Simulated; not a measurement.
`CNCNC` + `[SiH3]S` → `CS[SiH3]` + `CNCN`  (substitution at a C–N bond)

Gas-phase electronic energies from the program, PBE0-D4/def2-TZVP geometries. CBS: MP2 limit from def2 TZ/QZ plus the TZ coupled-cluster correction, frozen cores. DFT in def2-TZVPP. B3LYP here is the variant with VWN-RPA as its local correlation; programs differ in this. One conformer a species, not always the lowest.

(1) Is it downhill or uphill in electronic energy at CCSD(T)/CBS, and by how much? (An estimate is asked.)

(2) What do these levels give: B3LYP-D4, ωB97X-V, ωB97M-V, PBE0, B3LYP, HF/def2-TZVPP, MP2/def2-TZVPP, CCSD/def2-TZVPP, MP2/def2-QZVPP, HF/CBS(def2), MP2/CBS(def2), CCSD/CBS(def2)? (Best estimate.)

Largest T1 diagnostic among the species: 0.011.

## Answers

(1) Computed: Downhill: ΔE = -0.21 eV.

(2) Computed: B3LYP-D4 -0.20, ωB97X-V -0.18, ωB97M-V -0.20, PBE0 -0.21, B3LYP -0.19, HF/def2-TZVPP -0.13, MP2/def2-TZVPP -0.20, CCSD/def2-TZVPP -0.16, MP2/def2-QZVPP -0.23, HF/CBS(def2) -0.13, MP2/CBS(def2) -0.24, CCSD/CBS(def2) -0.19 eV.

In def2-TZVPP, CCSD(T) changes the Hartree–Fock value by −0.04 eV (the triples alone add −0.01 eV) and MP2 changes it by −0.07 eV.

Wall-clock times of runs on species here (6 to 15 atoms): PBE0-D4/def2-TZVPP single point (4 runs), 1.2 to 3.7 s each; CCSD(T)/def2-TZVPP single point (4 runs), 8 s to 8.4 min each. They ran on 2 to 4 threads of various Arm Neoverse and Intel Xeon processors (where recorded). Some hosts were shared, so the times are rough. The program was a development build.
